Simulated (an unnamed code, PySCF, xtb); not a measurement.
Dimer: CH4O (SMILES CO) (first 6 atoms) with CH5N (SMILES CN); geometry from B3LYP-D3(BJ)/def2-TZVP.
(charge 0, multiplicity 1):
```tsv
atom	x (Å)	y (Å)	z (Å)
C	0.7367	0.2766	0.2620
O	0.5017	-0.9136	0.9811
H	-0.1938	0.7666	-0.0550
H	1.3031	0.0207	-0.6346
H	1.3266	1.0048	0.8358
H	0.0076	-0.6872	1.7961
C	0.5494	0.0527	4.2876
N	-0.6630	-0.2254	3.5094
H	1.0558	0.9183	3.8601
H	1.2278	-0.7959	4.2023
H	0.3681	0.2491	5.3502
H	-1.3044	0.5581	3.5417
H	-1.1560	-1.0288	3.8813
```

Interaction energies are E(AB) − E(A) − E(B) at the monomers' geometry in the complex; basis-set methods are counterpoise corrected. Rows marked so take none.

Rows in 3-21G, STO-3G carry no dispersion term and start afresh at each structure.

Run with the unnamed code (Gaussian orbitals); PySCF for 3-21G rows, STO-3G rows; xtb for the GFN methods.

### Question
One of these levels gives -265.9 meV for the interaction energy. Which one is it?
A) SVWN5/def2-TZVPPD
B) GFN-FF
C) HF/STO-3G (no counterpoise)
D) B3LYP/3-21G (no counterpoise)

### Answer
C, HF/STO-3G (no counterpoise). The others give -344.7 (GFN-FF), -508.9 (SVWN5/def2-TZVPPD), -612.6 (B3LYP/3-21G (no counterpoise))

The unnamed code is a quantum-chemistry and plane-wave program.
